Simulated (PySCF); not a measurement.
Isomers of C2H2N2, one GFN2-xTB conformer each. Single-point energies are computed at PBE0/pcSseg-1 (PySCF, gas phase, no added dispersion term), electronic only.

```csv
SMILES,GFN2-xTB relative energy (kcal/mol)
[H]/N=C\C#N,10.8
C=NC#N,0.0
[H]/N=C/C#N,12.2
```

Q: What does PBE0/pcSseg-1 give for the same structures?

A: 
```
     SMILES  PBE0/pcSseg-1 E (Eh)  PBE0/pcSseg-1 (kcal/mol)  GFN2-xTB (kcal/mol)  point group
[H]/N=C\C#N            -186.62501                       0.0                 10.8           Cs
[H]/N=C/C#N            -186.62375                       0.8                 12.2           Cs
     C=NC#N            -186.61639                       5.4                  0.0           Cs
```

GFN2-xTB puts C=NC#N lowest instead; measured from each level's own lowest isomer, the values differ by up to 11.4 kcal/mol ([H]/N=C/C#N: 12.2 against 0.8). As drawn, the lowest has an N–H bond, which the highest lacks. Neighbours under 2.5 kcal/mol apart ([H]/N=C\C#N and [H]/N=C/C#N) can change places with a better method, another conformer or zero-point energy. [H]/N=C\C#N and [H]/N=C/C#N are stereoisomers, 0.8 kcal/mol apart in the conformers taken.

Q: Which frontier levels, dipoles and rotational constants go with these structures?

A: 
```csv
SMILES,"HOMO (eV, PBE0/pcSseg-1)",LUMO (eV),dipole (D),"A, B, C (MHz)"
[H]/N=C\C#N,-8.88,-2.32,1.37,"54802, 5181, 4733"
[H]/N=C/C#N,-8.80,-2.22,4.23,"64568, 5081, 4710"
C=NC#N,-8.25,-2.50,4.75,"90060, 5225, 4939"
```

Timing: 3 timed runs behind this (PBE0/pcSseg-1 NMR shielding; inputs of 6 atoms) took 3.6 to 5.5 s of wall time each, on one thread (processor not recorded).
